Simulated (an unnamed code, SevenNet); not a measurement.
How the equilibrium volume per atom of chalcopyrite ZnGeP2 moves with the method

No measured value is used here.

```
level (code)            value (Å³/atom)
----------------------  ---------------
SevenNet-0 (SevenNet)             20.51
LDA (unnamed code)                      19.17
BLYP (unnamed code)                     21.68
PBE (unnamed code)                      20.50
PBEsol (unnamed code)                   19.69
revPBE (unnamed code)                   20.93
RPBE (unnamed code)                     21.09
PBE-D3(BJ) (unnamed code)               19.75
PBE-D4 (unnamed code)                   19.77
PBEsol-D3(BJ) (unnamed code)            19.15
rVV10 (unnamed code)                    20.76
```

The unnamed code's density-functional and Hartree–Fock values are scalar-relativistic unless marked +SOC, with PAW data made under PBE.

Machine-learned potentials (SevenNet-0) are trained on DFT data, which may include these solids.

The unnamed code is a program for electronic structure.
